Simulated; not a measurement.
β-phase Ge (model structure): properties by level of theory

| level (code) | lattice parameter a (Å) | c axis length (Å) |
|---|---|---|
| PBE | [?] | 2.845 |
| PBEsol | 5.127 | 2.794 |
| PBE-D3(BJ) | 5.141 | [?] |
| rVV10 | [?] | [?] |
| r²SCAN | [?] | [?] |
| HSE06 | 5.099 | [?] |

Complete the blanks.


- PBE, lattice parameter a (Å): 5.209
- PBE-D3(BJ), c axis length (Å): 2.801
- rVV10, lattice parameter a (Å): 5.290
- rVV10, c axis length (Å): 2.912
- r²SCAN, lattice parameter a (Å): 5.146
- r²SCAN, c axis length (Å): 2.819
- HSE06, c axis length (Å): 2.857

Caveats: exact exchange on metals is sensitive to the k mesh and can open a false gap (HSE06). The program's density-functional and Hartree–Fock values are scalar-relativistic unless marked +SOC, with PAW data made under PBE.

Static lattice: no zero-point or thermal effects.

A model structure was made by putting elements into a prototype or built by hand; it is no filed structure, need not be a known phase, and can be a saddle point held by its symmetry.
